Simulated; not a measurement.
in.yaml

```yaml
crystal:
  periodic: [false, false, false]
  atoms:
    - {symbol: B, position_ang: [0.000000, -0.150824, -0.004184]}
    - {symbol: Al, position_ang: [0.000000, -0.092193, -2.123559]}
    - {symbol: H, position_ang: [0.000000, 0.243016, 2.127743]}
basis:
  gaussian: {orbitals: 6-31G}
magnetization: {spin_polarized: false, initial_magnetization: 1}
correlation: {active_space: {window: {electrons: 3, orbitals: 2}, fixed_orbitals: true}}
output: {forces: true}
```

```sh
$ dft run in.yaml --threads 1 --pin off --events-out ev --progress --plain --max-ram 2393MiB
```

Output:

```
296 factors; integrals over basis functions are off by at most 1.2e-4 eV
mean field evaluation 1: about -7260.9225 eV, gradient 1.2e1 eV
mean field evaluation 2: about -7260.9340 eV, gradient 1.2e1 eV
mean field evaluation 4: about -7262.5249 eV, gradient 2.2e0 eV
mean field evaluation 8: about -7262.6714 eV, gradient 6.4e-1 eV
mean field evaluation 16: about -7262.6831 eV, gradient 3.1e-6 eV
mean field evaluation 32: about -7262.7021 eV, gradient 1.3e-4 eV
mean field evaluation 64: about -7262.6872 eV, gradient 1.2e0 eV
mean field evaluation 96: about -7258.7459 eV, gradient 1.2e1 eV
mean field evaluation 128: about -7261.3508 eV, gradient 7.8e0 eV
mean field evaluation 160: about -7262.6990 eV, gradient 6.2e-1 eV
mean field -7262.70208679 eV, -266.8993788533 hartree, gradient 2.1e-6 eV, S^2 0.750000; 13 other end points of the search recorded, 0 dependent functions left out
reference -7262.70208679 eV, -266.8993788533 hartree; 10, 9 occupied and 14, 15 virtual orbitals, 296 factors
state -7262.70208679 eV, -266.8993788533 hartree
the calculation of the forces begins
Total energy: -7262.70208679 eV, -266.8993788533 hartree
Atom 0 at     0.000000    -0.150824    -0.004184 Å, force    -0.000000     0.565369     4.881705 eV/Å
Atom 1 at     0.000000    -0.092193    -2.123559 Å, force     0.000000     0.067939    -1.278168 eV/Å
Atom 2 at     0.000000     0.243016     2.127743 Å, force     0.000000    -0.633309    -3.603537 eV/Å
Dipole moment:    -0.000000    -0.006029    -0.400578 e Å
```

Natural occupations: 2.0000 1.0000.

Forces (eV/Å):
```
B    0.000  0.565  4.882
Al   0.000  0.068 -1.278
H    0.000 -0.633 -3.604
```

Ran on 1 thread of Arm Neoverse N1, shared host: 0.84 s wall, 0.18 GiB peak host memory.
